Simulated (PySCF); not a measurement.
# Na···CN: magnetic exchange, part 2 of 2

PySCF 2.14.0. Atoms count from 0.

### 5 Magnetic exchange: CASSCF and SC-NEVPT2/def2-TZVP (4,4)

Job settings and geometry (Å):

```
{"job": {"kind": "cas", "basis": "def2-TZVP", "active": "natural", "max": 4, "thr": 0.008, "zfs": false}, "charge": 0, "high_spin_multiplicity": 3, "spin_sites": [[[0], 1], [[1, 2], 1]]}
Na    -0.466700     0.000000    -3.443900
C      0.233300     0.000000     1.154100
N      0.233300    -0.000000     2.289800
```

With the program's defaults for keys left out, this is: CASSCF and SC-NEVPT2/def2-TZVP spin states, gas phase.

What it wrote:

```text
start orbitals: natural orbitals of the high-spin HF determinant (converged)
active space: 4 electrons in 4 orbitals, 10 closed; orbitals optimised for multiplicities 3 1
macro   0  E = -254.1100535046  dE =  0.000e+00  |g| = 1.293e-01
macro   1  E = -254.1146596519  dE = -4.606e-03  |g| = 6.617e-02
macro   2  E = -254.1171692926  dE = -2.510e-03  |g| = 3.795e-02
macro   3  E = -254.1176395774  dE = -4.703e-04  |g| = 2.365e-02
macro   4  E = -254.1179721042  dE = -3.325e-04  |g| = 1.145e-02
macro   5  E = -254.1180577870  dE = -8.568e-05  |g| = 9.863e-03
macro   6  E = -254.1181250466  dE = -6.726e-05  |g| = 6.021e-03
macro   7  E = -254.1181444711  dE = -1.942e-05  |g| = 3.295e-03
macro   8  E = -254.1181507444  dE = -6.273e-06  |g| = 1.644e-03
macro   9  E = -254.1181519349  dE = -1.190e-06  |g| = 8.054e-04
macro  10  E = -254.1181522887  dE = -3.539e-07  |g| = 3.938e-04
macro  11  E = -254.1181523846  dE = -9.586e-08  |g| = 2.413e-04
CASSCF converged, mean energy = -254.1181523846
2S+1 = 3  root 0  E(CAS) = -254.09907495  E(NEVPT2) = -254.54550486  occupations 1.923 1.001 0.999 0.077
2S+1 = 1  root 0  E(CAS) = -254.13722982  E(NEVPT2) = -254.60681620  occupations 1.936 1.852 0.145 0.066
```

Wall time 0.3 s (1 thread of Intel Xeon 6975P-C, shared host); peak memory 0.26 GiB.

In short:

```
                   quantity           value
low less high spin (NEVPT2)  -38.5 kcal/mol
         diradical index y0            0.15
```

### 6 Magnetic exchange: B3LYP/aug-cc-pVDZ

Job settings and geometry (Å):

```
{"job": {"kind": "bs", "xc": "B3LYP", "grid": 1, "basis": "aug-cc-pVDZ", "rks": true, "x2c": false}, "charge": 0, "high_spin_multiplicity": 3, "spin_sites": [[[0], 1], [[1, 2], 1]]}
Na    -0.466700     0.000000    -3.443900
C      0.233300     0.000000     1.154100
N      0.233300    -0.000000     2.289800
```

Method: B3LYP/aug-cc-pVDZ high-spin, broken-symmetry and restricted single points, gas phase.

What it wrote:

```text
high-spin state, multiplicity 3
final grid: 16416 points
cycle   1  E = -254.9735957086  dE =  2.145e-01  |g| = 2.705e-01  |ddm| = 2.593e+00
cycle   2  E = -254.5817093140  dE =  3.919e-01  |g| = 9.502e-01  |ddm| = 1.330e+00
cycle   3  E = -255.0113442977  dE = -4.296e-01  |g| = 1.961e-02  |ddm| = 1.022e+00
cycle   4  E = -255.0117322258  dE = -3.879e-04  |g| = 7.688e-03  |ddm| = 6.695e-02
cycle   5  E = -255.0118326355  dE = -1.004e-04  |g| = 5.681e-03  |ddm| = 2.998e-02
cycle   6  E = -255.0118930903  dE = -6.045e-05  |g| = 2.288e-03  |ddm| = 2.798e-02
cycle   7  E = -255.0119050763  dE = -1.199e-05  |g| = 5.847e-04  |ddm| = 1.639e-02
cycle   8  E = -255.0119056534  dE = -5.771e-07  |g| = 2.710e-04  |ddm| = 2.534e-03
cycle   9  E = -255.0119057546  dE = -1.012e-07  |g| = 3.882e-05  |ddm| = 1.112e-03
cycle  10  E = -255.0119057572  dE = -2.635e-09  |g| = 1.280e-05  |ddm| = 2.569e-04
converged SCF energy = -255.0119057572

broken-symmetry state, M_S = 0, start: spins of the second site flipped
final grid: 16416 points
cycle   1  E = -255.0133373277  dE = -3.058e-03  |g| = 2.643e-01  |ddm| = 1.764e+00
cycle   2  E = -254.1290580470  dE =  8.843e-01  |g| = 7.168e-01  |ddm| = 4.810e+00
cycle   3  E = -255.0591015688  dE = -9.300e-01  |g| = 1.227e-01  |ddm| = 4.727e+00
cycle   4  E = -255.0730301739  dE = -1.393e-02  |g| = 8.304e-02  |ddm| = 5.518e-01
cycle   5  E = -255.0743072097  dE = -1.277e-03  |g| = 5.543e-02  |ddm| = 5.596e-01
cycle   6  E = -255.0769008409  dE = -2.594e-03  |g| = 1.758e-02  |ddm| = 1.905e-01
cycle   7  E = -255.0771809421  dE = -2.801e-04  |g| = 1.481e-03  |ddm| = 7.977e-02
cycle   8  E = -255.0771825957  dE = -1.654e-06  |g| = 5.770e-04  |ddm| = 5.567e-03
cycle   9  E = -255.0771826874  dE = -9.163e-08  |g| = 6.401e-04  |ddm| = 7.926e-03
cycle  10  E = -255.0771831655  dE = -4.781e-07  |g| = 2.485e-04  |ddm| = 5.568e-03
cycle  11  E = -255.0771833497  dE = -1.841e-07  |g| = 6.747e-05  |ddm| = 3.662e-03
cycle  12  E = -255.0771834906  dE = -1.409e-07  |g| = 7.346e-05  |ddm| = 3.626e-03
cycle  13  E = -255.0771830128  dE =  4.778e-07  |g| = 5.791e-05  |ddm| = 1.599e-02
cycle  14  E = -255.0771829017  dE =  1.111e-07  |g| = 2.134e-05  |ddm| = 1.145e-02
cycle  15  E = -255.0771829014  dE =  2.962e-10  |g| = 7.914e-06  |ddm| = 8.887e-04
converged SCF energy = -255.0771829014

<S^2> high spin = 2.0076, broken symmetry = 0.0000
E(HS) - E(BS) = 14326.68 cm-1
J_noodleman = -14326.68 cm-1
J_unprojected = -7163.34 cm-1
J_yamaguchi = -7136.10 cm-1

restricted closed-shell singlet
final grid: 16416 points
cycle   1  E = -254.0571207924  dE =  9.338e-01  |g| = 1.078e+00  |ddm| = 7.030e+00
cycle   2  E = -253.8005544253  dE =  2.566e-01  |g| = 2.212e+00  |ddm| = 8.950e+00
cycle   3  E = -254.8696122379  dE = -1.069e+00  |g| = 7.846e-01  |ddm| = 3.857e+00
cycle   4  E = -254.9921422338  dE = -1.225e-01  |g| = 5.127e-01  |ddm| = 1.301e+00
cycle   5  E = -255.0704980290  dE = -7.836e-02  |g| = 8.484e-02  |ddm| = 8.189e-01
cycle   6  E = -255.0491998013  dE =  2.130e-02  |g| = 2.125e-01  |ddm| = 2.053e+00
cycle   7  E = -255.0740719903  dE = -2.487e-02  |g| = 7.560e-02  |ddm| = 8.558e-01
cycle   8  E = -255.0769355239  dE = -2.864e-03  |g| = 2.135e-02  |ddm| = 2.884e-01
cycle   9  E = -255.0771812638  dE = -2.457e-04  |g| = 1.710e-03  |ddm| = 1.288e-01
cycle  10  E = -255.0771828796  dE = -1.616e-06  |g| = 1.977e-04  |ddm| = 7.643e-03
cycle  11  E = -255.0771829011  dE = -2.154e-08  |g| = 2.310e-05  |ddm| = 7.983e-04
cycle  12  E = -255.0771829012  dE = -7.833e-11  |g| = 2.036e-05  |ddm| = 1.076e-04
converged SCF energy = -255.0771829012
```

Wall time 1.9 s (1 thread of Intel Xeon 6975P-C, shared host); peak memory 0.26 GiB.

The broken-symmetry state collapsed to a closed shell, so its J has no meaning.

In short:

```
                   quantity           value
closed shell less high spin  -41.0 kcal/mol
```

### 7 Magnetic exchange: B3LYP/def2-TZVP in dimethylsulfoxide

Job settings and geometry (Å):

```
{"job": {"kind": "bs", "xc": "B3LYP", "grid": 1, "basis": "def2-TZVP", "rks": true, "solvent": "dimethylsulfoxide"}, "charge": 0, "high_spin_multiplicity": 3, "spin_sites": [[[0], 1], [[1, 2], 1]]}
Na    -0.466700     0.000000    -3.443900
C      0.233300     0.000000     1.154100
N      0.233300    -0.000000     2.289800
```

Level: B3LYP/def2-TZVP high-spin, broken-symmetry and restricted single points, IEF-PCM dimethylsulfoxide.

What it wrote:

```text
high-spin state, multiplicity 3
final grid: 16416 points
cycle   1  E = -255.0062874526  dE =  1.942e-01  |g| = 2.668e-01  |ddm| = 1.108e+00
cycle   2  E = -254.7869515894  dE =  2.193e-01  |g| = 7.457e-01  |ddm| = 5.352e-01
cycle   3  E = -255.0391895036  dE = -2.522e-01  |g| = 4.627e-02  |ddm| = 3.801e-01
cycle   4  E = -255.0401621562  dE = -9.727e-04  |g| = 1.456e-02  |ddm| = 3.248e-02
cycle   5  E = -255.0403676491  dE = -2.055e-04  |g| = 7.404e-03  |ddm| = 2.215e-02
cycle   6  E = -255.0404569513  dE = -8.930e-05  |g| = 4.125e-03  |ddm| = 1.242e-02
cycle   7  E = -255.0405062465  dE = -4.930e-05  |g| = 8.387e-04  |ddm| = 1.623e-02
cycle   8  E = -255.0405073140  dE = -1.068e-06  |g| = 4.325e-04  |ddm| = 1.661e-03
cycle   9  E = -255.0405075164  dE = -2.023e-07  |g| = 1.331e-04  |ddm| = 5.301e-04
cycle  10  E = -255.0405075697  dE = -5.339e-08  |g| = 2.106e-05  |ddm| = 4.396e-04
cycle  11  E = -255.0405075701  dE = -3.273e-10  |g| = 6.739e-06  |ddm| = 4.098e-05
converged SCF energy = -255.0405075701

broken-symmetry state, M_S = 0, start: spins of the second site flipped
final grid: 16416 points
cycle   1  E = -255.1368573340  dE = -9.817e-02  |g| = 2.810e-01  |ddm| = 1.097e+00
cycle   2  E = -255.1229958152  dE =  1.386e-02  |g| = 3.387e-01  |ddm| = 1.088e+00
cycle   3  E = -255.1895654524  dE = -6.657e-02  |g| = 7.180e-02  |ddm| = 6.675e-01
cycle   4  E = -255.1914452647  dE = -1.880e-03  |g| = 2.836e-02  |ddm| = 5.657e-02
cycle   5  E = -255.1918317238  dE = -3.865e-04  |g| = 3.738e-03  |ddm| = 3.347e-02
cycle   6  E = -255.1918468234  dE = -1.510e-05  |g| = 1.170e-03  |ddm| = 1.125e-02
cycle   7  E = -255.1918488427  dE = -2.019e-06  |g| = 5.105e-04  |ddm| = 3.507e-03
cycle   8  E = -255.1918491794  dE = -3.367e-07  |g| = 1.874e-04  |ddm| = 8.365e-04
cycle   9  E = -255.1918492827  dE = -1.032e-07  |g| = 4.228e-05  |ddm| = 5.786e-04
cycle  10  E = -255.1918492878  dE = -5.119e-09  |g| = 4.715e-06  |ddm| = 1.604e-04
converged SCF energy = -255.1918492878

<S^2> high spin = 2.0093, broken symmetry = 0.0000
E(HS) - E(BS) = 33215.67 cm-1
J_noodleman = -33215.67 cm-1
J_unprojected = -16607.83 cm-1
J_yamaguchi = -16531.22 cm-1

restricted closed-shell singlet
final grid: 16416 points
cycle   1  E = -255.0870275934  dE =  2.725e-02  |g| = 5.835e-01  |ddm| = 2.045e+00
cycle   2  E = -254.9602922617  dE =  1.267e-01  |g| = 1.025e+00  |ddm| = 1.931e+00
cycle   3  E = -255.1793825758  dE = -2.191e-01  |g| = 2.405e-01  |ddm| = 6.572e-01
cycle   4  E = -255.1913458661  dE = -1.196e-02  |g| = 4.579e-02  |ddm| = 2.082e-01
cycle   5  E = -255.1918479979  dE = -5.021e-04  |g| = 1.753e-03  |ddm| = 4.504e-02
cycle   6  E = -255.1918492033  dE = -1.205e-06  |g| = 6.226e-04  |ddm| = 4.327e-03
cycle   7  E = -255.1918492816  dE = -7.827e-08  |g| = 1.293e-04  |ddm| = 9.046e-04
cycle   8  E = -255.1918492877  dE = -6.096e-09  |g| = 1.987e-05  |ddm| = 5.209e-04
converged SCF energy = -255.1918492877
```

It took 2.4 s on 1 thread of Intel Xeon 6975P-C, shared host; peak memory 0.28 GiB.

The broken-symmetry state collapsed to a closed shell, so its J has no meaning.

Key values:

```
                   quantity           value
closed shell less high spin  -95.0 kcal/mol
```

### 8 Spin gaps side by side

J for H = −2J S1·S2; the gap is low spin less high spin (projected; unprojected where the broken-symmetry state collapsed; or NEVPT2):

```
step                                 level  geometry  J (cm⁻¹)  gap (kcal/mol)   time
   2  CASSCF and SC-NEVPT2/def2-TZVP (2,2)       one         –           -40.5  1.3 s
   4                       B3LYP/def2-TZVP       one         –           -40.1  2.6 s
   5  CASSCF and SC-NEVPT2/def2-TZVP (4,4)       one         –           -38.5  0.3 s
   6                     B3LYP/aug-cc-pVDZ       one         –           -41.0  1.9 s
   7  B3LYP/def2-TZVP in dimethylsulfoxide       one         –           -95.0  2.4 s
```

CASSCF times leave out a start SCF that an earlier step had already made.

### 9 Outcome

What follows sums up all 2 parts.

| quantity | value |
| --- | --- |
| low less high spin (NEVPT2) (step 2, CASSCF and SC-NEVPT2/def2-TZVP (2,2)) | -40.5 kcal/mol |
| diradical index y0 (step 2, CASSCF and SC-NEVPT2/def2-TZVP (2,2)) | 0.12 |
| zero-field D (step 2, CASSCF and SC-NEVPT2/def2-TZVP (2,2)) | -0.042 cm⁻¹ |
| runs | 1 failed, 0 ended on unsound input |

What this shows: In steps 2, 5 y0 is under 0.15: in the low-spin state the magnetic electrons pair up in one orbital, so J is a formal number and only the gap is given.
